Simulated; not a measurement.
Breaking the S1–O2 bond in SO (multiplicity 3 held). Energies count from the point at 1.490 Å.


U- levels take the lowest unrestricted solution at each point, which mixes spins at long bonds. Active spaces are followed from rest. Full CI gives the lowest state of the spin. Left out are points that failed, MP2 points that dive below the minimum, coupled-cluster points behind a jump of the amplitudes or a sharp parting from full CI or MRCI, small-basis points behind a change of solution, and semi-empirical points at long bonds. Levels need not reach the same state.

Correlated levels freeze the cores.

Programs: an electronic-structure code with Gaussian orbitals.

Energies in eV.

```json
[
 {"R (Å)": "1.192", "U-SCS-MP2/6-31G": "8.16", "U-CCSD(T)/6-31G": "8.24", "FIC-MRCISD on CASSCF(12,8)/6-31G": "8.26", "FIC-MRCISD+Q on CASSCF(12,8)/6-31G": "8.27", "FCI/6-31G": "8.27"},
 {"R (Å)": "1.341", "U-SCS-MP2/6-31G": "2.32", "U-CCSD(T)/6-31G": "2.37", "FIC-MRCISD on CASSCF(12,8)/6-31G": "2.38", "FIC-MRCISD+Q on CASSCF(12,8)/6-31G": "2.38", "FCI/6-31G": "2.38"},
 {"R (Å)": "1.490", "U-SCS-MP2/6-31G": "0.00", "U-CCSD(T)/6-31G": "0.00", "FIC-MRCISD on CASSCF(12,8)/6-31G": "0.00", "FIC-MRCISD+Q on CASSCF(12,8)/6-31G": "0.00", "FCI/6-31G": "0.00"},
 {"R (Å)": "1.639", "U-SCS-MP2/6-31G": "0.02", "U-CCSD(T)/6-31G": "-0.63", "FIC-MRCISD on CASSCF(12,8)/6-31G": "-0.67", "FIC-MRCISD+Q on CASSCF(12,8)/6-31G": "-0.67", "FCI/6-31G": "-0.67"},
 {"R (Å)": "1.788", "U-SCS-MP2/6-31G": "0.42", "U-CCSD(T)/6-31G": "-0.46", "FIC-MRCISD on CASSCF(12,8)/6-31G": "-0.52", "FIC-MRCISD+Q on CASSCF(12,8)/6-31G": "-0.52", "FCI/6-31G": "-0.52"},
 {"R (Å)": "2.011", "U-SCS-MP2/6-31G": "1.80", "U-CCSD(T)/6-31G": "0.22", "FIC-MRCISD on CASSCF(12,8)/6-31G": "0.28", "FIC-MRCISD+Q on CASSCF(12,8)/6-31G": "0.29", "FCI/6-31G": "0.28"},
 {"R (Å)": "2.235", "U-SCS-MP2/6-31G": "2.41", "U-CCSD(T)/6-31G": "1.16", "FIC-MRCISD on CASSCF(12,8)/6-31G": "1.14", "FIC-MRCISD+Q on CASSCF(12,8)/6-31G": "1.15", "FCI/6-31G": "1.14"},
 {"R (Å)": "2.607", "U-SCS-MP2/6-31G": "2.67", "U-CCSD(T)/6-31G": "2.08", "FIC-MRCISD on CASSCF(12,8)/6-31G": "1.96", "FIC-MRCISD+Q on CASSCF(12,8)/6-31G": "1.98", "FCI/6-31G": "1.98"},
 {"R (Å)": "2.980", "U-SCS-MP2/6-31G": "2.72", "U-CCSD(T)/6-31G": "2.20", "FIC-MRCISD on CASSCF(12,8)/6-31G": "2.09", "FIC-MRCISD+Q on CASSCF(12,8)/6-31G": "2.12", "FCI/6-31G": "left out"},
 {"R (Å)": "3.427", "U-SCS-MP2/6-31G": "2.72", "U-CCSD(T)/6-31G": "2.16", "FIC-MRCISD on CASSCF(12,8)/6-31G": "2.09", "FIC-MRCISD+Q on CASSCF(12,8)/6-31G": "2.13", "FCI/6-31G": "2.18"},
 {"R (Å)": "4.023", "U-SCS-MP2/6-31G": "2.73", "U-CCSD(T)/6-31G": "2.16", "FIC-MRCISD on CASSCF(12,8)/6-31G": "2.10", "FIC-MRCISD+Q on CASSCF(12,8)/6-31G": "2.14", "FCI/6-31G": "2.19"},
 {"R (Å)": "4.768", "U-SCS-MP2/6-31G": "2.74", "U-CCSD(T)/6-31G": "2.17", "FIC-MRCISD on CASSCF(12,8)/6-31G": "2.11", "FIC-MRCISD+Q on CASSCF(12,8)/6-31G": "2.15", "FCI/6-31G": "2.21"},
 {"R (Å)": "5.960", "U-SCS-MP2/6-31G": "2.75", "U-CCSD(T)/6-31G": "2.18", "FIC-MRCISD on CASSCF(12,8)/6-31G": "2.11", "FIC-MRCISD+Q on CASSCF(12,8)/6-31G": "2.15", "FCI/6-31G": "2.21"}
]
```

Doubts at one or more of the structures used: a spin-contaminated determinant (U-SCS-MP2/6-31G, U-CCSD(T)/6-31G); T1 above 0.05 (U-CCSD(T)/6-31G); the program's own flag: other amplitudes (U-CCSD(T)/6-31G); other coupled-cluster roots lie near (U-CCSD(T)/6-31G).
